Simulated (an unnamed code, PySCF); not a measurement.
Dimer: H2O (SMILES O) (first 3 atoms) with CH4O (SMILES CO); geometry from B3LYP-D3(BJ)/def2-TZVP, rigid monomers moved along the line of their centres of mass till O1···H9 is 1.73 Å.
(charge 0, multiplicity 1):
```xyz
9

O      0.1449    -0.0084    -0.1527
H     -0.3232    -0.7063    -0.6240
H     -0.1457     0.8188    -0.5522
C      0.6518    -0.2414     3.2466
O     -0.5145    -0.0533     2.4683
H      1.1538    -1.1909     3.0225
H      0.3480    -0.2571     4.2937
H      1.3772     0.5707     3.1136
H     -0.2612    -0.0388     1.5328
```

Interaction energies are E(AB) − E(A) − E(B) at the monomers' geometry in the complex; basis-set methods are counterpoise corrected. Rows marked so take none.

Cores are frozen in the correlated methods. CBS: X⁻³ extrapolation of the correlation energy, Hartree–Fock from the larger set. Rows in 6-31G* carry no dispersion term and start afresh at each structure (6-31G* with six Cartesian d functions). MP2/6-31G* freezes PySCF's default core.

Run with the unnamed code with Gaussian orbitals; PySCF for 6-31G* rows, the dispersion terms. Each number belongs to the level named beside it.

| level | interaction energy (kcal/mol) |
|---|---|
| HF/6-31G* | -3.18 |
| HF/aug-cc-pVTZ | -1.92 |
| B3LYP/6-31G* | -4.98 |
| PBE0-D3(BJ)/def2-TZVPPD | -4.85 |
| M06-2X/6-31G* (no counterpoise) | -7.25 |
| wB97X-V/def2-TZVPPD | -4.28 |
| MP2/6-31G* (no counterpoise) | -6.57 |
| MP2/CBS(aug-cc-pVDZ, aug-cc-pVTZ) | -4.22 |
| SCS-MP2/aug-cc-pVDZ | ? |

Task: Some entries are withheld; supply them.

Result: 
- SCS-MP2/aug-cc-pVDZ, interaction energy (kcal/mol): -2.65
